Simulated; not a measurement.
Starting geometry of a relaxation: [hydrogen isocyanide]+ (intended: bonds C1–N2, N2–H3), every atom displaced at random, sigma 0.40 A.

```xyz
3

C      0.7277    -0.5234    -0.5682
N     -0.2998     0.6473     0.4776
H     -0.4279    -0.1239     0.0906
```
Charge +1, spin multiplicity 2.

**Question.** Describe the outcome of relaxing it with PBE/def2-TZVP, unrestricted.

**Answer.** After 14 energy evaluations the energy has fallen by 7.99 eV and the intended bonds are there. Against the start: Newly counted as bonds: C1–N2 (1.88 → 1.14 Å). The end point (C∞v): minimum.

Final geometry:
```xyz
3

C      1.0387     0.0312    -0.3720
N     -0.0354    -0.0010     0.0127
H     -1.0033    -0.0302     0.3593
```

At the end point <S²> = 0.77. Bonds are judged by distance (1.2 times the sum of covalent radii, 1.32 for bridging hydrogen, 1.5 where pieces are held stiffly; atoms across a flat four-ring of two O, N, S or halogen bridges, and doubly bridged s-block atoms, are not joined).
